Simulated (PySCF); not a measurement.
One ligand Y is varied and pulled off as a radical: Cd(Cl)1–Y. Isolated molecules, 0 K electronic values unless said otherwise. One relaxed conformer stands for each flexible species; it need not be the lowest. Multiplicities are imposed; where one is given, others were not computed. Strings in code marks are SMILES.

Quantity: electronic energy of homolysis of the metal–ligand bond (relaxed doublet parts, no counterpoise, zero-point or spin–orbit term), in eV. HF references are unrestricted for open shells and restricted for singlets.

Level 1: B3LYP/6-31G* (LANL2DZ on Cd) // r2SCAN-D4/def2-SVP (PySCF)
Level 2: BP86/6-31G* (LANL2DZ on Cd) // r2SCAN-D4/def2-SVP (PySCF)
Level 3: PBE/6-31G* (LANL2DZ on Cd) // r2SCAN-D4/def2-SVP (PySCF)
Level 4: HF/6-31G* (LANL2DZ on Cd) // r2SCAN-D4/def2-SVP (PySCF)

| species | level 1 | level 2 | level 3 | level 4 |
|---|---|---|---|---|
| CH3: [Cd(Cl)(CH3)] | 2.31 | 2.38 | 2.46 | 1.49 |
| Cl: [Cd(Cl)2] | 3.51 | 3.61 | 3.68 | 2.72 |
| NH2: [Cd(Cl)(NH2)] | 2.44 | 2.57 | 2.63 | 1.37 |
| F: [Cd(Cl)(F)] | 4.26 | 4.48 | 4.56 | 2.62 |
| OH: [Cd(Cl)(OH)] | 3.12 | 3.31 | 3.38 | 1.73 |
| OCH3: [Cd(Cl)(OCH3)] | 2.44 | 2.53 | 2.59 | 1.32 |
| Br: [Cd(Cl)(Br)] | 3.24 | 3.33 | 3.39 | 2.55 |
| N(CH3)2: [Cd(Cl)(N(CH3)2)] | 1.65 | 1.74 | 1.81 | 0.75 |
